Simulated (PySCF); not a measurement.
# PH3 (SMILES P) at CCSDT/6-31G

Aim: the energy change on altering one bond length of PH3 at CCSDT/6-31G, from 2 runs. The job is set up through a Python script.

Program for the calculation: PySCF 2.14.0.

6 further runs of the same task are left out: 6 set aside as unsound or not needed.

### 1 The molecule

PH3: 4 atoms, total charge 0, spin state singlet. SMILES: `P`. Geometry: relaxed at PBE0-D4/def2-TZVP.

Bond lengths: P1–H2 1.420 Å, P1–H3 1.420 Å, P1–H4 1.420 Å. Angles: H2–P1–H3 93.1°, H2–P1–H4 93.1°, H3–P1–H4 93.1°.

### 2 A single-point energy at CCSDT/6-31G

The input, calc.py:

```python
from pyscf import gto, scf, cc

molecule = gto.M(
    atom='P 0.346000 -0.326500 -0.332800; H 0.630900 -0.034000 1.027000; H -1.005500 -0.663000 -0.057200; H 0.028700 1.023500 -0.636900',
    verbose=4,
    basis='6-31g',
    max_memory=1860,
    charge=0,
)

hf = scf.RHF(molecule)
hf.conv_tol = 1e-10
hf.kernel()
if not hf.converged:
    hf = hf.newton().run(hf.mo_coeff, hf.mo_occ)

mycc = cc.CCSDT(hf, frozen=5)
mycc.kernel()
etot = mycc.e_tot
print('E(%s) = %.9f' % ('CCSDT', etot))
```

Command:

```bash
$ OMP_NUM_THREADS=1 python calc.py
```

The log of the run:

```text
PySCF version 2.14.0

[INPUT] num. atoms = 4
[INPUT] num. electrons = 18
[INPUT] charge = 0
[INPUT] spin (= nelec alpha-beta = 2S) = 0
[INPUT] symmetry False subgroup None
[INPUT] Mole.unit = angstrom
[INPUT] Symbol           X                Y                Z      unit          X                Y                Z       unit  Magmom
[INPUT]  1 P      0.346000000000  -0.326500000000  -0.332800000000 AA    0.653845239100  -0.616995579670  -0.628900854255 Bohr   0.0
[INPUT]  2 H      0.630900000000  -0.034000000000   1.027000000000 AA    1.192228211988  -0.064250688235   1.940748729928 Bohr   0.0
[INPUT]  3 H     -1.005500000000  -0.663000000000  -0.057200000000 AA   -1.900119618250  -1.252888420587  -0.108092334325 Bohr   0.0
[INPUT]  4 H      0.028700000000   1.023500000000  -0.636900000000 AA    0.054235139775   1.934134688492  -1.203566568735 Bohr   0.0

nuclear repulsion = 17.5426218499292
number of shells = 13
number of NR pGTOs = 58
number of NR cGTOs = 19
basis = 6-31g
ecp = {}

[... 35 lines left out ...]
converged SCF energy = -342.395714304115
[... 16 lines left out ...]
WARN: A large `blksize` is being used, which may cause large memory consumption
[... 3 lines left out ...]
WARN: A large `blksize_oovv` is being used, which may cause large memory consumption
[... 3 lines left out ...]
WARN: A large `blksize_oooo` is being used, which may cause large memory consumption
      for storing contraction intermediates. If memory is sufficient, consider using
      `pyscf.cc.rccsdt_highm.RCCSDT` instead.

Approximate memory usage estimate
    T3 memory                 156 KB
    R3 memory                 156 KB
    Symmetrized T3 memory     156 KB
    ERIs memory               300 KB
    T1-ERIs memory            300 KB
    Intermediates memory      300 KB
Init t2, MP2 energy = -342.459418523212  E_corr(MP2) -0.063704219096
Init E_corr(RCCSDT) = -0.0637042190962074
cycle =  1  E_corr(RCCSDT) = -0.078183492606  dE = -1.447927350930e-02  norm(d tamps) = 4.92219473e-02
cycle =  2  E_corr(RCCSDT) = -0.082889141052  dE = -4.705648446074e-03  norm(d tamps) = 1.96147785e-02
cycle =  3  E_corr(RCCSDT) = -0.085935529275  dE = -3.046388223473e-03  norm(d tamps) = 8.71490503e-03
cycle =  4  E_corr(RCCSDT) = -0.085929744742  dE =  5.784532589537e-06  norm(d tamps) = 1.22301279e-03
cycle =  5  E_corr(RCCSDT) = -0.085929804160  dE = -5.941798195130e-08  norm(d tamps) = 2.27698919e-04
cycle =  6  E_corr(RCCSDT) = -0.085931116239  dE = -1.312078525509e-06  norm(d tamps) = 5.90191895e-05
cycle =  7  E_corr(RCCSDT) = -0.085930880057  dE =  2.361820739399e-07  norm(d tamps) = 1.80607092e-05
cycle =  8  E_corr(RCCSDT) = -0.085930960836  dE = -8.077884404434e-08  norm(d tamps) = 3.28782717e-06
cycle =  9  E_corr(RCCSDT) = -0.085930944748  dE =  1.608775898609e-08  norm(d tamps) = 1.09412414e-06
cycle = 10  E_corr(RCCSDT) = -0.085930925077  dE =  1.967060173080e-08  norm(d tamps) = 2.81670341e-07
RCCSDT converged
E(RCCSDT) = -342.4816452291928   E_corr = -0.08593092507737959
E_corr(same-spin) = -0.00609081417385279
E_corr(oppo-spin) = -0.0798401109035268
E(CCSDT) = -342.481645229
```

Wall time 0.74 s (1 thread of Arm Neoverse V2, shared host); peak memory 0.1 GiB.

### 3 The distorted shape

The input, input.py:

```python
from pyscf import gto, cc

mol = gto.Mole()
mol.atom = [
    ('P', (0.726755, -1.946477, 0.032115)),
    ('H', (1.011655, -1.653977, 1.391915)),
    ('H', (-0.624745, -2.282977, 0.307715)),
    ('H', (0.028700, 1.023500, -0.636900)),
]
mol.verbose = 3
mol.basis = '6-31g'
mol.max_memory = 1860
mol.build()

calc0 = mol.RHF()
calc0.conv_tol = 1e-10
calc0.kernel()
if not calc0.converged:
    calc0 = calc0.newton().run(calc0.mo_coeff, calc0.mo_occ)

mycc = cc.CCSDT(calc0, frozen=5)
mycc.kernel()
e_final = mycc.e_tot
print('E(%s) = %.9f' % ('CCSDT', e_final))
```

Command:

```bash
$ OMP_NUM_THREADS=1 python input.py
```

The log of the run:

```text
converged SCF energy = -342.20875005989
_make_eris_incore_RCCSDT

WARN: A large `blksize` is being used, which may cause large memory consumption
      for storing contraction intermediates. If memory is sufficient, consider using
      `pyscf.cc.rccsdt_highm.RCCSDT` instead.

WARN: A large `blksize_oovv` is being used, which may cause large memory consumption
      for storing contraction intermediates. If memory is sufficient, consider using
      `pyscf.cc.rccsdt_highm.RCCSDT` instead.

WARN: A large `blksize_oooo` is being used, which may cause large memory consumption
      for storing contraction intermediates. If memory is sufficient, consider using
      `pyscf.cc.rccsdt_highm.RCCSDT` instead.

RCCSDT converged
E(RCCSDT) = -342.3803153639383   E_corr = -0.1715653040487879
E_corr(same-spin) = -0.00589867753983781
E_corr(oppo-spin) = -0.16566662650895
E(CCSDT) = -342.380315364
```

Run time: 0.98 s. Hardware: 1 thread of Arm Neoverse V2, shared host; peak memory 0.12 GiB.

### 4 What came out

At CCSDT/6-31G, 5 core orbitals frozen:

```
                                                         quantity          value
                                        first shape: total energy  -342.48165 Eh
                first shape: dipole moment (Hartree–Fock density)         1.22 D
                 first shape: HOMO energy (Hartree–Fock orbitals)      -10.53 eV
                 first shape: LUMO energy (Hartree–Fock orbitals)        4.57 eV
               first shape: HOMO–LUMO gap (Hartree–Fock orbitals)       15.10 eV
         first shape: correlation energy (5 core orbitals frozen)      -85.9 mEh
                                       first shape: T1 diagnostic          0.006
                                    distorted shape: total energy  -342.38032 Eh
            distorted shape: dipole moment (Hartree–Fock density)         2.25 D
             distorted shape: HOMO energy (Hartree–Fock orbitals)       -8.26 eV
             distorted shape: LUMO energy (Hartree–Fock orbitals)       -1.56 eV
           distorted shape: HOMO–LUMO gap (Hartree–Fock orbitals)        6.70 eV
     distorted shape: correlation energy (5 core orbitals frozen)     -171.6 mEh
                                   distorted shape: T1 diagnostic          0.045
energy change with the P1–H4 bond stretched from 1.420 to 3.123 Å       2.757 eV
```

With the P1–H4 bond stretched from 1.420 to 3.123 Å the energy rises by 2.76 eV (64 kcal/mol). The first shape isn't relaxed at this level, so the change isn't measured from a minimum. The T1 diagnostic (distorted shape) of 0.045 is above the customary mark for such species, so a single reference may not serve.
